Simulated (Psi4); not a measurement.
**CH4NSi (SMILES C=N[SiH2]) at UB2PLYP/def2-TZVP (density fitting with cc-pvqz-jkfit, density fitting for correlation, sweep point 5)**

Aim: the vertical ionisation energy of CH4NSi at UB2PLYP/def2-TZVP (density fitting with cc-pvqz-jkfit, density fitting for correlation, sweep point 5), from 2 runs. Input form: a Python script.

The results are computed with Psi4 1.11.

8 further runs of the same task are left out: 6 that didn't finish, 2 set aside as unsound or not needed.

**1. The molecule**

The species is CH4NSi (7 atoms), meant as a doublet with charge 0. As SMILES, `C=N[SiH2]`. Geometry: relaxed at GFN2-xTB.

Bond lengths: C1–N2 1.298 Å, N2–Si3 1.642 Å, C1–H4 1.080 Å, C1–H5 1.083 Å, Si3–H6 1.458 Å, Si3–H7 1.446 Å. Angles: C1–N2–Si3 141.5°, N2–C1–H4 117.7°, N2–C1–H5 124.7°, N2–Si3–H6 133.0°, N2–Si3–H7 110.5°, H4–C1–H5 117.6°, H6–Si3–H7 116.5°.

**2. A single-point energy at UB2PLYP/def2-TZVP (density fitting with cc-pvqz-jkfit, density fitting for correlation, sweep point 5)**

File job.py:

```python
import psi4

psi4.set_memory('1600 MB')
psi4.set_num_threads(1)
psi4.core.set_output_file('psi4.out', False)

mol = psi4.geometry("""
0 2
C     -1.243710    -0.210880    -0.669260
N     -0.016440    -0.432190    -0.308170
Si     1.178680     0.190460     0.630130
H     -1.697610    -0.908750    -1.356980
H     -1.844990     0.624540    -0.331550
H      1.258060     1.367600     1.486690
H      2.366000    -0.630770     0.549130
symmetry c1
""")

options = {'basis': 'def2-TZVP', 'reference': 'uks', 'puream': True, 'scf_type': 'df', 'dft_radial_points': 99, 'dft_spherical_points': 590, 'num_frozen_docc': 7, 'df_basis_scf': 'cc-pvqz-jkfit', 'maxiter': 150}
psi4.set_options(options)

e_tot, wfn = psi4.energy("b2plyp", return_wfn=True)
print('E =', round(e_tot, 9))
for k, v in sorted(psi4.core.scalar_variables().items()):
    print(f'{k:45s} {v:18.10f}')
```

On the command line:

```
$ python job.py
```

psi4.out:

```text
[...]
  Running in c1 symmetry.
[...]
  Nuclear repulsion =   94.134155473035250
[...]
  Multiplicity = 2
[...]
  Nalpha       = 16
  Nbeta        = 15
[...]
    Number of basis functions: 123
[...]
   @DF-UKS iter   1:  -384.08389358933402   -3.81443e-01   5.97559e-03 ADIIS/DIIS
[...]
   @DF-UKS iter  10:  -384.36445815395200   -2.63892e-07   8.78703e-07 DIIS
[...]
   @S^2 Observed:                8.099195599E-01
[...]
    Orbital Energies [Eh]
    ---------------------
    Alpha Occupied:
       1A    -67.233268     2A    -14.828873     3A    -10.666138
       4A     -5.635303     5A     -3.896295     6A     -3.887461
       7A     -3.886875     8A     -1.009871     9A     -0.742596
      10A     -0.609477    11A     -0.538094    12A     -0.504034
      13A     -0.422943    14A     -0.408057    15A     -0.307506
      16A     -0.215692
    Alpha Virtual:
      17A      0.021581    18A      0.046527    19A      0.080070
      20A      0.119158    21A      0.143101    22A      0.162667
      23A      0.194749    24A      0.207050    25A      0.221456
[...]
  @DF-UKS Final Energy:  -384.36445815395200
   => Energetics <=
    Nuclear Repulsion Energy =             94.1341554730352499
    One-Electron Energy =                -715.7986046615476425
    Two-Electron Energy =                 253.8995388787476770
    DFT Exchange-Correlation Energy =     -16.5995478441872706
    Empirical Dispersion Energy =           0.0000000000000000
    VV10 Nonlocal Energy =                  0.0000000000000000
    Total Energy =                       -384.3644581539520573
[...]
 Multipole Moments:
 ------------------------------------------------------------------------------------
     Multipole            Electronic (a.u.)      Nuclear  (a.u.)        Total (a.u.)
 ------------------------------------------------------------------------------------
 L = 1.  Multiply by 2.5417464519 to convert [e a0] to [Debye]
 Dipole X            :          0.7610433           -1.0609931           -0.2999498
 Dipole Y            :         -0.2035669            0.6114941            0.4079271
 Dipole Z            :          0.1843875           -0.0257262            0.1586613
 Magnitude           :                                                    0.5306108
[...]
```

On the terminal:

```text
E = -384.515913032
B2PLYP DOUBLE-HYBRID CORRECTION ENERGY             -0.1514548780
B2PLYP TOTAL ENERGY                              -384.5159130319
CURRENT ENERGY                                   -384.5159130319
CURRENT REFERENCE ENERGY                         -384.3644581540
DD SOLVATION ENERGY                                 0.0000000000
DFT FUNCTIONAL TOTAL ENERGY                      -384.3644581540
DFT TOTAL ENERGY                                 -384.5159130319
DFT VV10 ENERGY                                     0.0000000000
DFT XC ENERGY                                     -16.5995478442
DOUBLE-HYBRID CORRECTION ENERGY                    -0.1514548780
GRID ELECTRONS ALPHA                               15.9999998175
GRID ELECTRONS BETA                                14.9999998311
GRID ELECTRONS TOTAL                               30.9999996486
NUCLEAR REPULSION ENERGY                           94.1341554730
ONE-ELECTRON ENERGY                              -715.7986046615
PCM POLARIZATION ENERGY                             0.0000000000
PE ENERGY                                           0.0000000000
SCF ITERATION ENERGY                             -384.3644581540
SCF ITERATIONS                                     10.0000000000
SCF TOTAL ENERGY                                 -384.3644581540
TWO-ELECTRON ENERGY                               253.8995388787
XC GRID RADIAL POINTS                              99.0000000000
XC GRID SPHERICAL POINTS                          590.0000000000
XC GRID TOTAL POINTS                           391138.0000000000
```

Wall time 44 s (1 thread of Intel Xeon Platinum 8259CL at 2.50GHz (Skylake/Cascade Lake), shared host); peak memory 0.86 GiB.

**3. The singlet cation at the same level**

File calc.py:

```python
import psi4

psi4.set_memory(1600000000)
psi4.set_num_threads(1)
psi4.core.set_output_file('ch4nsi.out', False)

molecule = psi4.geometry("""
1 1
C     -1.243710    -0.210880    -0.669260
N     -0.016440    -0.432190    -0.308170
Si     1.178680     0.190460     0.630130
H     -1.697610    -0.908750    -1.356980
H     -1.844990     0.624540    -0.331550
H      1.258060     1.367600     1.486690
H      2.366000    -0.630770     0.549130
symmetry c1
""")

options = {'basis': 'def2-TZVP', 'puream': True, 'scf_type': 'df', 'dft_radial_points': 99, 'dft_spherical_points': 590, 'num_frozen_docc': 7, 'df_basis_scf': 'cc-pvqz-jkfit'}
psi4.set_options(options)

energy_value = psi4.energy('b2plyp')
print(f'b2plyp energy: {energy_value:.10f} Eh')
for k, v in sorted(psi4.core.scalar_variables().items()):
    print(f'{k:45s} {v:18.10f}')
```

On the command line:

```
$ python calc.py
```

ch4nsi.out:

```text
[...]
  Running in c1 symmetry.
[...]
  Nuclear repulsion =   94.134155473035250
[...]
  Multiplicity = 1
[...]
  Nalpha       = 15
  Nbeta        = 15
[...]
    Number of basis functions: 123
[...]
   @DF-RKS iter   1:  -383.98866913007657   -2.86218e-01   4.50155e-03 DIIS/ADIIS
[...]
   @DF-RKS iter   7:  -384.11181924689515   -2.56134e-07   6.88421e-07 DIIS
[...]
    Orbital Energies [Eh]
    ---------------------
    Doubly Occupied:
       1A    -67.522286     2A    -15.054864     3A    -10.923977
       4A     -5.918477     5A     -4.177140     6A     -4.169675
       7A     -4.168771     8A     -1.247775     9A     -0.969403
      10A     -0.838266    11A     -0.765491    12A     -0.738536
      13A     -0.656538    14A     -0.627787    15A     -0.534279
[...]
  @DF-RKS Final Energy:  -384.11181924689515
   => Energetics <=
    Nuclear Repulsion Energy =             94.1341554730352499
    One-Electron Energy =                -708.0602878635434081
    Two-Electron Energy =                 246.2855154793978727
    DFT Exchange-Correlation Energy =     -16.4712023357847954
    Empirical Dispersion Energy =           0.0000000000000000
    VV10 Nonlocal Energy =                  0.0000000000000000
    Total Energy =                       -384.1118192468951520
[...]
 Multipole Moments:
 ------------------------------------------------------------------------------------
     Multipole            Electronic (a.u.)      Nuclear  (a.u.)        Total (a.u.)
 ------------------------------------------------------------------------------------
 L = 1.  Multiply by 2.5417464519 to convert [e a0] to [Debye]
 Dipole X            :          0.9668372           -1.0609931           -0.0941559
 Dipole Y            :          0.0205324            0.6114941            0.6320265
 Dipole Z            :          0.4301235           -0.0257262            0.4043974
 Magnitude           :                                                    0.7562143
[...]
```

Standard output:

```text
b2plyp energy: -384.2561142143 Eh
B2PLYP DOUBLE-HYBRID CORRECTION ENERGY             -0.1442949674
B2PLYP TOTAL ENERGY                              -384.2561142143
CURRENT ENERGY                                   -384.2561142143
CURRENT REFERENCE ENERGY                         -384.1118192469
DD SOLVATION ENERGY                                 0.0000000000
DFT FUNCTIONAL TOTAL ENERGY                      -384.1118192469
DFT TOTAL ENERGY                                 -384.2561142143
DFT VV10 ENERGY                                     0.0000000000
DFT XC ENERGY                                     -16.4712023358
DOUBLE-HYBRID CORRECTION ENERGY                    -0.1442949674
GRID ELECTRONS ALPHA                               14.9999998463
GRID ELECTRONS BETA                                14.9999998463
GRID ELECTRONS TOTAL                               29.9999996926
NUCLEAR REPULSION ENERGY                           94.1341554730
ONE-ELECTRON ENERGY                              -708.0602878635
PCM POLARIZATION ENERGY                             0.0000000000
PE ENERGY                                           0.0000000000
SCF ITERATION ENERGY                             -384.1118192469
SCF ITERATIONS                                      7.0000000000
SCF TOTAL ENERGY                                 -384.1118192469
TWO-ELECTRON ENERGY                               246.2855154794
XC GRID RADIAL POINTS                              99.0000000000
XC GRID SPHERICAL POINTS                          590.0000000000
XC GRID TOTAL POINTS                           391138.0000000000
```

Wall time 20 s (1 thread of Intel Xeon Platinum 8259CL at 2.50GHz (Skylake/Cascade Lake), shared host); peak memory 0.85 GiB.

**4. Summary of results**

Level: UB2PLYP/def2-TZVP (density fitting with cc-pvqz-jkfit, density fitting for correlation, sweep point 5), 7 core orbitals frozen.

| quantity | value |
| --- | --- |
| doublet CH4NSi: total energy | -384.51591 Eh |
| doublet CH4NSi: HOMO energy (SCF part's orbitals) (highest over α and β) | -5.87 eV |
| doublet CH4NSi: LUMO energy (SCF part's orbitals) (lowest over α and β) | -0.78 eV |
| doublet CH4NSi: ⟨S²⟩ | 0.810 |
| singlet cation: total energy | -384.25611 Eh |
| singlet cation: HOMO energy (SCF part's orbitals) | -14.54 eV |
| singlet cation: LUMO energy (SCF part's orbitals) | -7.85 eV |
| singlet cation: HOMO–LUMO gap (SCF part's orbitals) | 6.69 eV |
| vertical ionisation energy (to the singlet cation) | 7.069 eV |

What this shows: The vertical ionisation energy comes to 7.07 eV (682 kJ/mol). Only the singlet of the ionised species was computed; a triplet could lie lower.
